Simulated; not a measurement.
Reaction (SMILES): C(C)#C [prop-1-yne] → C#C[CH2-] + H+

Wanted: gas-phase deprotonation energy (electronic), in kcal/mol. Set-up: no dispersion term unless named; six Cartesian d functions in 6-31G* and its kin unless marked 5d; non-relativistic; no spin-orbit coupling; frozen cores in correlated levels. CBS marks a two-point X^-3 extrapolation of the correlation energy; Hartree-Fock from the larger set. The bracket is a focal-point correction in the basis named. Ab initio and DFT rows: single points at B3LYP-D3(BJ) geometries. Sets without +, aug- or the D of def2-TZVPD hold no diffuse functions, which anions need.

```tsv
species	coefficient	E at HF/6-31G*, Eh	E at B3LYP/def2-TZVPD, Eh
C#CC	-1	-115.86369	-116.70549
C#C[CH2-]	+1	-115.20391	-116.08518
H+	+1	0.00000	0.00000
```

Coupled cluster is a level with limits of its own, used here on species with T1 under 0.025 (0.045 for open shells) and stable references: RI-MP2/CBS(aug-cc-pVTZ,aug-cc-pVQZ)+[CCSD(T)-MP2]/aug-cc-pVTZ. Value to compare with, RI-MP2/CBS(aug-cc-pVTZ,aug-cc-pVQZ)+[CCSD(T)-MP2]/aug-cc-pVTZ: 392.1 kcal/mol. 1 Eh = 627.5095 kcal/mol.

**Question.** Compute it at each level from the table, and compare with RI-MP2/CBS(aug-cc-pVTZ,aug-cc-pVQZ)+[CCSD(T)-MP2]/aug-cc-pVTZ.

**Answer.** 
- HF/6-31G*: the sum of coefficient times E is 0.65978 Eh, or 414.02 kcal/mol. Result: 414.0 kcal/mol. Its difference against RI-MP2/CBS(aug-cc-pVTZ,aug-cc-pVQZ)+[CCSD(T)-MP2]/aug-cc-pVTZ is 21.9 kcal/mol.
- B3LYP/def2-TZVPD: the sum of coefficient times E is 0.62031 Eh, or 389.25 kcal/mol. Result: 389.3 kcal/mol. Its difference against RI-MP2/CBS(aug-cc-pVTZ,aug-cc-pVQZ)+[CCSD(T)-MP2]/aug-cc-pVTZ is -2.8 kcal/mol.
